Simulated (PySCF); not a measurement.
These compounds are isomers of formula C5H8.

A. 1-pentyne (C#CCCC)
B. SMILES C=C/C=C\C
C. `C1(=C)CCC1`
D. SMILES C=CCC=C

Spectrum 1. ¹H NMR (500 MHz, computed): δ 5.84 (ddt, J = 17.9, 11.1, 8.5 Hz, 2H), 5.38 (dq, J = 17.9, 1.9 Hz, 2H), 5.27 (ddt, J = 11.1, 2.2, 1.3 Hz, 2H), 2.76 (t of quint, J = 8.5, 1.5 Hz, 2H). ¹³C{¹H} NMR (computed): δ 147.0 (CH), 123.5 (CH2), 45.1 (CH2).

Spectrum 2. ¹H NMR (500 MHz, computed): δ 1.96 (td, J = 8.1, 4.1 Hz, 2H), 1.79 (t, J = 4.1 Hz, 1H), 1.46 (sext, J = 8.2 Hz, 2H), 0.93 (t, J = 8.3 Hz, 3H). ¹³C{¹H} NMR (computed): δ 87.3 (C), 73.8 (CH), 26.4 (CH2), 23.0 (CH2), 16.1 (CH3).

Spectrum 3. ¹H NMR (500 MHz, computed): δ 6.85 (m, 1H), 6.09 (tqd, J = 12.5, 2.5, 1.1 Hz, 1H), 5.60 (dqq, J = 12.5, 8.7, 1.5 Hz, 1H), 5.39 (d of d of quint, J = 18.0, 2.1, 1.2 Hz, 1H), 5.36 (d of sext of d, J = 11.5, 1.5, 1.1 Hz, 1H), 1.87 (ddt, J = 8.7, 2.5, 1.2 Hz, 3H). ¹³C{¹H} NMR (computed): δ 139.2 (CH), 137.6 (CH), 136.0 (CH), 124.2 (CH2), 16.1 (CH3).

Spectrum 4. ¹H NMR (500 MHz, computed): δ 5.14 (quint, J = 3.3 Hz, 2H), 2.68 (m, 4H), 1.82 (m, 2H). ¹³C{¹H} NMR (computed): δ 158.5 (C), 113.4 (CH2), 33.6 (CH2), 17.8 (CH2).

- J couplings at B3LYP/pcJ-1 (spin–dipole term left out of most H,H and C,H couplings)
- shieldings: GIAO PBE0/pcSseg-1
- PBE0-D3(BJ)/def2-SVP geometry
- program: PySCF 2.14.0 with density-fitted response routines
- averaged over atoms made equivalent by symmetry, fast rotation or ring inversion, one computed conformer, in vacuum, relativity neglected

References, each an isolated molecule treated in the same way: ¹H (σref 31.27), ¹³C (σref 184.41) against TMS. Multiplet labels drop J under 1 Hz and among equivalent protons, and merge close values. Unscaled 3J(H,H) run several per cent high. Vicinal couplings that depend on rotamer populations or ring flexing (ring, CH–CH, X–H and H–F types) are those of the one conformer. Shifts are as computed. Against solution values, carbons near 30 ppm lie about +2 ppm off and those near 130 ppm about +5 ppm. Of 1211 compounds with measured shifts, 218 miss one by over three times the rms of a fit or turn the order of signals round; such compounds aren't used in these exercises. Across acyclic CH2–CH2 and CH–CH2 bonds, 3J(H,H) assumes equally populated rotamers.

Question: Match each spectrum to its structure.

Answer: 1–D, 2–A, 3–B, 4–C.

- Spectrum 1 (D): 3 ¹³C signals; δC 147.0 is an alkene CH; δC 123.5 is a terminal =CH2 carbon.
- Spectrum 2 (A): 5 ¹³C signals; δC 87.3 is an alkyne carbon; δC 73.8 is a terminal alkyne carbon.
- Spectrum 3 (B): 5 ¹³C signals; δC 139.2 is an alkene CH; δC 137.6 is an alkene CH.
- Spectrum 4 (C): 4 ¹³C signals; δC 158.5 is a fully substituted alkene carbon; δC 113.4 is a terminal =CH2 carbon.

Wall-clock times with 13 atoms in the input: PBE0/pcSseg-1 NMR shielding (4 runs), 6.5 to 13 s each; B3LYP/pcJ-1 indirect spin-spin coupling (4 runs), 16 to 33 s each. They ran on one thread of Intel Xeon Platinum 8488C (where recorded). This isn't a like-for-like benchmark. Some hosts were shared with other jobs.
